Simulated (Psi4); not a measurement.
**BH2F (SMILES BF): wB97X-D/def2-TZVPD (sweep point 8)**

Aim: the vertical ionisation energy of BH2F at wB97X-D/def2-TZVPD (sweep point 8), from 2 runs. 

The calculation is run with Psi4 1.11.

4 further runs of the same task are left out: 4 set aside as unsound or not needed.

## Step 1: Starting point

BH2F has 4 atoms, charge 0, and is taken as a singlet. As SMILES, `BF`. The shape is that of a PBE0-D4/def2-TZVP optimisation.

Bond lengths: B1–F2 1.317 Å, B1–H3 1.197 Å, B1–H4 1.198 Å. Angles: F2–B1–H3 117.8°, F2–B1–H4 117.8°, H3–B1–H4 124.4°.

## Step 2: A single-point energy at wB97X-D/def2-TZVPD (sweep point 8)

File input.in:

```
memory 1.6 GB

molecule m {
  0 1
  B     -0.027300    -0.004000    -0.030800
  F      1.061200    -0.296700     0.649900
  H     -1.012500    -0.649100     0.186200
  H      0.034200     0.889600    -0.825600
  symmetry c1
}

set basis def2-TZVPD
set puream true
set scf_type pk
set dft_radial_points 250
set dft_spherical_points 1202

e_tot, wfn = energy("wb97x-d", return_wfn=True)
```

Command:

```console
$ psi4 -n 1 input.in input.out
```

input.out:

```text
[...]
  Running in c1 symmetry.
[...]
  Nuclear repulsion =   27.175758468175218
[...]
  Multiplicity = 1
[...]
  Nalpha       = 8
  Nbeta        = 8
[...]
    Number of basis functions: 95
[...]
   @RKS iter   1:  -125.91170547964104   -6.61413e-01   3.54500e-03 DIIS/ADIIS
[...]
   @RKS iter   7:  -125.94512221825941   -3.39223e-08   4.43580e-07 DIIS
[...]
    Orbital Energies [Eh]
    ---------------------
    Doubly Occupied:
       1A    -24.827201     2A     -6.917191     3A     -1.328156
       4A     -0.662909     5A     -0.576145     6A     -0.558227
       7A     -0.541733     8A     -0.416014
[...]
  @RKS Final Energy:  -125.94512221825941
   => Energetics <=
    Nuclear Repulsion Energy =             27.1757584681752178
    One-Electron Energy =                -227.3396316698201076
    Two-Electron Energy =                  84.8530128595048438
    DFT Exchange-Correlation Energy =     -10.6339244650013391
    Empirical Dispersion Energy =          -0.0003374111180256
    VV10 Nonlocal Energy =                  0.0000000000000000
    Total Energy =                       -125.9451222182594137
[...]
 Multipole Moments:
 ------------------------------------------------------------------------------------
     Multipole            Electronic (a.u.)      Nuclear  (a.u.)        Total (a.u.)
 ------------------------------------------------------------------------------------
 L = 1.  Multiply by 2.5417464519 to convert [e a0] to [Debye]
 Dipole X            :          1.6329636           -1.8791707           -0.2462071
 Dipole Y            :         -0.4392815            0.5054210            0.0661395
 Dipole Z            :          1.0214080           -1.1752995           -0.1538915
 Magnitude           :                                                    0.2977834
[...]
```

Run time: 35 s. Hardware: 1 thread of AMD EPYC 7R13 (Zen 3), shared host; peak memory 1 GiB.

## Step 3: The doublet cation at the same level

File job.inp:

```
memory 1600 MB

molecule mol {
  1 2
  B     -0.027300    -0.004000    -0.030800
  F      1.061200    -0.296700     0.649900
  H     -1.012500    -0.649100     0.186200
  H      0.034200     0.889600    -0.825600
  units angstrom
  symmetry c1
}

set {
  basis def2-TZVPD
  reference uks
  puream true
  scf_type pk
  dft_radial_points 250
  dft_spherical_points 1202
  maxiter 100
}

energy("wb97x-d")
```

Command:

```console
$ psi4 -n 1 job.inp job.out
```

job.out:

```text
[...]
  Running in c1 symmetry.
[...]
  Nuclear repulsion =   27.175758468175218
[...]
  Multiplicity = 2
[...]
  Nalpha       = 8
  Nbeta        = 7
[...]
    Number of basis functions: 95
[...]
   @UKS iter   1:  -125.46038779708360   -2.10095e-01   2.38719e-03 ADIIS/DIIS
[...]
   @UKS iter   8:  -125.48511680118924   -5.44189e-08   9.06424e-07 DIIS
[...]
   @S^2 Observed:                7.562592195E-01
[...]
    Orbital Energies [Eh]
    ---------------------
    Alpha Occupied:
       1A    -25.198589     2A     -7.289862     3A     -1.679822
       4A     -1.010065     5A     -0.941577     6A     -0.907791
       7A     -0.892259     8A     -0.798937
    Alpha Virtual:
       9A     -0.277311    10A     -0.124335    11A     -0.104972
      12A     -0.077872    13A     -0.065896    14A     -0.023683
      15A     -0.021327    16A     -0.013150    17A     -0.013040
      18A      0.014842    19A      0.023407    20A      0.055124
      21A      0.064316    22A      0.069969    23A      0.090508
      24A      0.109836    25A      0.112114    26A      0.142108
[...]
  @UKS Final Energy:  -125.48511680118924
   => Energetics <=
    Nuclear Repulsion Energy =             27.1757584681752178
    One-Electron Energy =                -221.7546270046391328
    Two-Electron Energy =                  79.5066787883411905
    DFT Exchange-Correlation Energy =     -10.4125896419484860
    Empirical Dispersion Energy =          -0.0003374111180256
    VV10 Nonlocal Energy =                  0.0000000000000000
    Total Energy =                       -125.4851168011892355
[...]
 Multipole Moments:
 ------------------------------------------------------------------------------------
     Multipole            Electronic (a.u.)      Nuclear  (a.u.)        Total (a.u.)
 ------------------------------------------------------------------------------------
 L = 1.  Multiply by 2.5417464519 to convert [e a0] to [Debye]
 Dipole X            :          0.4929301           -1.8791707           -1.3862406
 Dipole Y            :         -0.1325391            0.5054210            0.3728819
 Dipole Z            :          0.3082937           -1.1752995           -0.8670058
 Magnitude           :                                                    1.6770221
[...]
```

Wall time 57 s (1 thread of AMD EPYC 7R13 (Zen 3), shared host); peak memory 1 GiB.

## Step 4: Outcome

At wB97X-D/def2-TZVPD (sweep point 8):

| quantity | value |
| --- | --- |
| singlet BH2F: total energy | -125.94512 Eh |
| singlet BH2F: dipole moment | 0.76 D |
| singlet BH2F: HOMO energy | -11.32 eV |
| singlet BH2F: LUMO energy | 0.72 eV |
| singlet BH2F: HOMO–LUMO gap | 12.04 eV |
| singlet BH2F: dispersion energy | -0.89 kJ/mol |
| doublet cation: total energy | -125.48512 Eh |
| doublet cation: HOMO energy (highest over α and β) | -21.74 eV |
| doublet cation: LUMO energy (lowest over α and β) | -13.75 eV |
| doublet cation: dispersion energy | -0.89 kJ/mol |
| doublet cation: ⟨S²⟩ | 0.756 |
| vertical ionisation energy (to the doublet cation) | 12.517 eV |

In words: The vertical ionisation energy comes to 12.52 eV (289 kcal/mol). The negative HOMO energy of the first species, 11.32 eV, lies 1.20 eV below that difference.
